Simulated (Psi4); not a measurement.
# CH2AlN (SMILES N#[C][AlH2]): M06-L/pcseg-2 (sweep point 10)

What is the vertical electron affinity of CH2AlN at M06-L/pcseg-2 (sweep point 10)? The job is set up through a Python script.

Program for the calculation: Psi4 1.11.

### Step 1. The structure to begin with

CH2AlN has 5 atoms, charge 0, and is taken as a singlet. SMILES: `N#[C][AlH2]`. Geometry: relaxed at PBE0-D4/def2-TZVP.

Bond lengths: N1–C2 1.154 Å, C2–Al3 1.938 Å, Al3–H4 1.573 Å, Al3–H5 1.572 Å. Angles: N1–C2–Al3 180.0°, C2–Al3–H4 117.0°, C2–Al3–H5 117.0°, H4–Al3–H5 126.1°.

### Step 2. A single-point energy at M06-L/pcseg-2 (sweep point 10)

run.py reads:

```python
import psi4

psi4.set_memory('1600 MB')
psi4.set_num_threads(1)
psi4.set_output_file('run.log', False)

molecule = psi4.geometry("""
N      1.382300    -1.346000     1.394200
C      0.714200    -0.698000     0.711800
Al    -0.407200     0.390000    -0.434600
H     -1.629700    -0.322900    -1.120200
H     -0.009700     1.903200    -0.592600
symmetry c1
""")

psi4.set_options(dict(basis='pcseg-2', reference='rks', puream=True, scf_type='pk', dft_radial_points=99, dft_spherical_points=590))

e, wfn = psi4.energy('m06-l', molecule=molecule, return_wfn=True)
print('E =', round(e, 9))
```

Started as:

```
$ python run.py
```

run.log:

```text
[...]
  Running in c1 symmetry.
[...]
  Nuclear repulsion =   69.014155576228063
[...]
  Multiplicity = 1
[...]
  Nalpha       = 14
  Nbeta        = 14
[...]
    Number of basis functions: 122
[...]
   @RKS iter   1:  -336.29871512114073   -6.05289e-01   5.07925e-03 ADIIS/DIIS
[...]
   @RKS iter   9:  -336.48971505262318   -1.12049e-08   2.57996e-07 DIIS
[...]
    Orbital Energies [Eh]
    ---------------------
    Doubly Occupied:
       1A    -55.747999     2A    -14.169907     3A    -10.050462
       4A     -4.127084     5A     -2.637791     6A     -2.628732
       7A     -2.626028     8A     -0.857248     9A     -0.480555
      10A     -0.371267    11A     -0.327626    12A     -0.322179
      13A     -0.308666    14A     -0.301639
[...]
  @RKS Final Energy:  -336.48971505262318
   => Energetics <=
    Nuclear Repulsion Energy =             69.0141555762280632
    One-Electron Energy =                -600.7844868148100659
    Two-Electron Energy =                 226.9765918050712799
    DFT Exchange-Correlation Energy =     -31.6959756191124349
    Empirical Dispersion Energy =           0.0000000000000000
    VV10 Nonlocal Energy =                  0.0000000000000000
    Total Energy =                       -336.4897150526231826
[...]
 Multipole Moments:
 ------------------------------------------------------------------------------------
     Multipole            Electronic (a.u.)      Nuclear  (a.u.)        Total (a.u.)
 ------------------------------------------------------------------------------------
 L = 1.  Multiply by 2.5417464519 to convert [e a0] to [Debye]
 Dipole X            :          0.6659366           -1.4258200           -0.7598834
 Dipole Y            :         -0.6459285            1.3831863            0.7372578
 Dipole Z            :          0.6812578           -1.4576532           -0.7763954
 Magnitude           :                                                    1.3129210
[...]
```

The script printed:

```text
E = -336.489715053
```

Run time: 35 s. Hardware: 1 thread of AMD EPYC 7R43 (Zen 3), shared host; peak memory 0.78 GiB.

### Step 3. The doublet anion

run.py reads:

```python
import psi4

psi4.set_memory(1600000000)
psi4.set_num_threads(1)
psi4.set_output_file('ch2aln.out', False)

mol = psi4.geometry("""
-1 2
N      1.382300    -1.346000     1.394200
C      0.714200    -0.698000     0.711800
Al    -0.407200     0.390000    -0.434600
H     -1.629700    -0.322900    -1.120200
H     -0.009700     1.903200    -0.592600
symmetry c1
""")

psi4.set_options({
    'reference': 'uks',
    'puream': True,
    'scf_type': 'pk',
    'dft_radial_points': 99,
    'dft_spherical_points': 590,
    'maxiter': 150,
})

e = psi4.energy('m06-l/pcseg-2', molecule=mol)
print(f'total energy {e:.8f} hartree = {e * 27.211386:.5f} eV')
```

Started as:

```
$ python run.py
```

ch2aln.out:

```text
[...]
  Running in c1 symmetry.
[...]
  Nuclear repulsion =   69.014155576228063
[...]
  Multiplicity = 2
[...]
  Nalpha       = 15
  Nbeta        = 14
[...]
    Number of basis functions: 122
[...]
   @UKS iter   1:  -336.05273425150307   -3.59308e-01   7.09160e-03 ADIIS/DIIS
[...]
   @UKS iter  11:  -336.51446734702228   -5.98529e-08   4.60179e-07 DIIS
[...]
   @S^2 Observed:                7.574607104E-01
[...]
    Orbital Energies [Eh]
    ---------------------
    Alpha Occupied:
       1A    -55.497726     2A    -13.966754     3A     -9.858316
       4A     -3.880556     5A     -2.388061     6A     -2.383614
       7A     -2.381568     8A     -0.666634     9A     -0.274496
      10A     -0.172524    11A     -0.134898    12A     -0.133922
      13A     -0.117793    14A     -0.099579    15A      0.057173
    Alpha Virtual:
      16A      0.163775    17A      0.175073    18A      0.183871
      19A      0.187208    20A      0.215722    21A      0.250739
      22A      0.277182    23A      0.302838    24A      0.326084
      25A      0.399424    26A      0.400343    27A      0.443148
[...]
  @UKS Final Energy:  -336.51446734702228
   => Energetics <=
    Nuclear Repulsion Energy =             69.0141555762280632
    One-Electron Energy =                -606.8364721835096134
    Two-Electron Energy =                 233.1859741674934412
    DFT Exchange-Correlation Energy =     -31.8781249072341595
    Empirical Dispersion Energy =           0.0000000000000000
    VV10 Nonlocal Energy =                  0.0000000000000000
    Total Energy =                       -336.5144673470222756
[...]
 Multipole Moments:
 ------------------------------------------------------------------------------------
     Multipole            Electronic (a.u.)      Nuclear  (a.u.)        Total (a.u.)
 ------------------------------------------------------------------------------------
 L = 1.  Multiply by 2.5417464519 to convert [e a0] to [Debye]
 Dipole X            :          1.5354370           -1.4258200            0.1096170
 Dipole Y            :         -1.4894082            1.3831863           -0.1062219
 Dipole Z            :          1.5697469           -1.4576532            0.1120937
 Magnitude           :                                                    0.1893778
[...]
```

Standard output:

```text
total energy -336.51446735 hartree = -9157.02507 eV
```

Wall time 60 s (1 thread of AMD EPYC 7R43 (Zen 3), shared host); peak memory 0.78 GiB.

### Step 4. Results

Level: M06-L/pcseg-2 (sweep point 10).

| quantity | value |
| --- | --- |
| singlet CH2AlN: total energy | -336.48972 Eh |
| singlet CH2AlN: dipole moment | 3.34 D |
| singlet CH2AlN: HOMO energy | -8.21 eV |
| singlet CH2AlN: LUMO energy | -2.85 eV |
| singlet CH2AlN: HOMO–LUMO gap | 5.36 eV |
| doublet anion: total energy | -336.51447 Eh |
| doublet anion: HOMO energy (highest over α and β) | 1.56 eV |
| doublet anion: LUMO energy (lowest over α and β) | 2.74 eV |
| doublet anion: ⟨S²⟩ | 0.757 |
| vertical electron affinity (to the doublet anion) | 0.674 eV |

What this shows: At fixed nuclei the extra electron is bound by 0.67 eV (15.5 kcal/mol). The basis has no diffuse functions, so the error can be as large as this value. The HOMO (doublet anion) lies at positive energy, 1.56 eV, as semi-local functionals often give for anions; only total energies tell whether the electron is bound.
